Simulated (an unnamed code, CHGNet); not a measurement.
For Se (R-3, No. 148), the machine-learned potential CHGNet 0.3.0 (trained on PBE and PBE+U data) gives:

- equilibrium lattice constant a = 13.182 Å
- c axis length = 5.570 Å

Task: What does PBE-D3(BJ) in the unnamed code (PAW) give for the same quantities?

Result: 
- lattice constant a: 10.855 Å (falls by 18 %)
- lattice parameter c: 4.440 Å (shrinks by 20 %)

Changes are worked out from the printed values.

Unless a cell is named, each level is at its own relaxed cell (CHGNet 0.3.0 46.57, PBE-D3(BJ) 25.17 Å³/atom).

Caveats: the cell moved over 20 % in volume from its start (CHGNet 0.3.0). The unnamed code's density-functional and Hartree–Fock values are scalar-relativistic unless marked +SOC, with PAW data made under PBE.

The unnamed code is a first-principles code.
